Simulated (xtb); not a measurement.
**CH3AlS (SMILES [CH2]1[AlH][S]1): GFN2-xTB**

We compute an optimisation with harmonic vibrations of CH3AlS. 

The calculation is run with xtb 6.7.1.

6 further runs of the same task are left out: 6 set aside as unsound or not needed.

### 1 Starting point

CH3AlS: 6 atoms, total charge 0, spin state singlet. As SMILES, `[CH2]1[AlH][S]1`. Geometry: a rough force-field guess. The run starts from this shape.

Bond lengths: C1–Al2 1.936 Å, C1–S3 1.731 Å, Al2–S3 2.312 Å, C1–H4 1.081 Å, C1–H5 1.118 Å, Al2–H6 1.614 Å. Angles: C1–Al2–S3 47.1°, Al2–C1–S3 78.0°, C1–S3–Al2 55.0°, C1–Al2–H6 136.7°, S3–Al2–H6 149.5°, Al2–C1–H4 114.7°, Al2–C1–H5 116.9°, S3–C1–H4 113.9°, S3–C1–H5 117.7°, H4–C1–H5 111.9°.

### 2 An optimisation with harmonic vibrations at GFN2-xTB

Input file input.xyz:

```xyz
6

C     -0.18320000    -0.30050000    -0.67520000
Al    -0.00370000     0.39470000     1.12280000
S      0.48390000    -1.65500000     0.17050000
H     -1.20280000    -0.44750000    -1.00240000
H      0.44410000     0.17840000    -1.46760000
H      0.50380000     1.76590000     1.80580000
```

Launch:

```bash
$ xtb input.xyz --ohess -c 0 --json > xtb.out 2> xtb.err
```

Output:

```text
* xtb version 6.7.1
[...]
          :  # basis functions                  27          :
[...]
          :  # electrons                        16          :
[...]
          :  Hamiltonian                  GFN2-xTB          :
[...]
          :  net charge                          0          :
          :  unpaired electrons                  0          :
[...]
   *** convergence criteria satisfied after 17 iterations ***
[...]
   *** GEOMETRY OPTIMIZATION CONVERGED AFTER 12 ITERATIONS ***
[...]
   *** convergence criteria satisfied after 3 iterations ***
[...]
         ::                     SUMMARY                     ::
         :::::::::::::::::::::::::::::::::::::::::::::::::::::
         :: total energy              -7.945244092410 Eh    ::
         :: gradient norm              0.000451920456 Eh/a0 ::
         :: HOMO-LUMO gap              2.704325106284 eV    ::
         ::.................................................::
         :: SCC energy                -8.016023647597 Eh    ::
         :: -> isotropic ES            0.031276789356 Eh    ::
         :: -> anisotropic ES          0.001826373333 Eh    ::
         :: -> anisotropic XC         -0.000449436988 Eh    ::
         :: -> dispersion             -0.002731421456 Eh    ::
         :: repulsion energy           0.070779555187 Eh    ::
         :: add. restraining           0.000000000000 Eh    ::
         :: total charge               0.000000000000 e     ::
         :::::::::::::::::::::::::::::::::::::::::::::::::::::
[...]
         8        2.0000           -0.3708524             -10.0914 (HOMO)
         9                         -0.2714702              -7.3871 (LUMO)
[...]
     #   Z          covCN         q      C6AA      α(0)
     1   6          3.603    -0.143    23.898     7.068
     2  13          2.569     0.374    94.384    19.884
     3  16          1.754    -0.287   153.431    20.849
     4   1          0.925     0.067     2.123     2.279
     5   1          0.925     0.066     2.126     2.280
     6   1          0.885    -0.076     4.820     3.436
[...]
     #   Z sym  total        # sym  WBO       # sym  WBO       # sym  WBO
 ---------------------------------------------------------------------------
     1   6      3.829 --     2      1.004     4      0.935     5      0.934
                             3      0.914
     2  13      3.297 --     3      1.296     1      1.004     6      0.890
     3  16      2.284 --     2      1.296     1      0.914
     4   1      0.996 --     1      0.935
     5   1      0.996 --     1      0.934
     6   1      0.994 --     2      0.890
 ---------------------------------------------------------------------------
[...]
molecular dipole:
                 x           y           z       tot (Debye)
 q only:       -0.196       0.917       0.068
   full:       -0.246       1.167       0.090       3.040
molecular quadrupole (traceless):
[...]
 projected vibrational frequencies (cm⁻¹)
Molecule has the following symmetry elements: (sigma)
It seems to be the Cs point group
eigval :        0.00     0.00     0.00     0.00     0.00     0.00
eigval :      399.63   414.53   507.47   522.86   551.81   722.26
eigval :      860.49   957.88  1381.21  1892.04  2954.20  2963.63
 reduced masses (amu)
    1:     14.62    2:      7.10    3:     13.55    4:     12.34    5:      3.25    6:      5.27
    7:      1.06    8:      7.91    9:      1.29   10:      1.25   11:      4.38   12:      5.62
[...]
         ::                  THERMODYNAMIC                  ::
         :::::::::::::::::::::::::::::::::::::::::::::::::::::
         :: total free energy          -7.939787150032 Eh   ::
         ::.................................................::
         :: total energy               -7.945244092410 Eh   ::
         :: zero point energy           0.032185971577 Eh   ::
         :: G(RRHO) w/o ZPVE           -0.026729029198 Eh   ::
         :: G(RRHO) contrib.            0.005456942379 Eh   ::
         :::::::::::::::::::::::::::::::::::::::::::::::::::::
[...]
          | TOTAL ENERGY               -7.945244092410 Eh   |
          | TOTAL ENTHALPY             -7.907842321314 Eh   |
          | TOTAL FREE ENERGY          -7.939787150032 Eh   |
          | GRADIENT NORM               0.000451923821 Eh/α |
[...]
```

Standard error:

```text
normal termination of xtb
```

It also wrote vibspectrum:

```text
$vibrational spectrum
#  mode     symmetry     wave number   IR intensity    selection rules
#                         cm**(-1)      (km*mol⁻¹)        IR
     1                       0.00         0.00000          -
     2                       0.00         0.00000          -
     3                       0.00         0.00000          -
     4                       0.00         0.00000          -
     5                       0.00         0.00000          -
     6                       0.00         0.00000          -
     7        a            399.63         0.14830         YES
     8        a            414.53        15.89578         YES
     9        a            507.47        60.24310         YES
    10        a            522.86        71.61470         YES
    11        a            551.81        87.49068         YES
    12        a            722.26        17.45848         YES
    13        a            860.49         1.75584         YES
    14        a            957.88         0.23268         YES
    15        a           1381.21         3.60662         YES
    16        a           1892.04       404.74527         YES
    17        a           2954.20         2.10569         YES
    18        a           2963.63         3.86399         YES
$end
```

It took 0.14 s on 1 thread of Arm Neoverse V1, shared host.

### 3 Summary of results

Level: GFN2-xTB.

```
                      quantity         value
       total energy at the end   -7.94524 Eh
                 dipole moment        3.04 D
                   HOMO energy     -10.09 eV
                   LUMO energy      -7.39 eV
                 HOMO–LUMO gap       2.70 eV
             dispersion energy  -7.17 kJ/mol
mean polarisability (D4 model)    55.8 bohr³
    lowest harmonic wavenumber      400 cm⁻¹
   highest harmonic wavenumber     2964 cm⁻¹
             zero-point energy   84.5 kJ/mol
```

At the final geometry: Bond lengths: C1–Al2 1.943 Å, Al2–S3 2.142 Å, C1–H4 1.089 Å, C1–H5 1.090 Å, Al2–H6 1.527 Å. Angles: C1–Al2–S3 59.2°, C1–Al2–H6 149.2°, S3–Al2–H6 151.6°, Al2–C1–H4 125.5°, Al2–C1–H5 125.3°, H4–C1–H5 109.0°. A long bond or contact: C1–S3 2.025 Å. All 12 modes are real, so the shape is a minimum at this level.
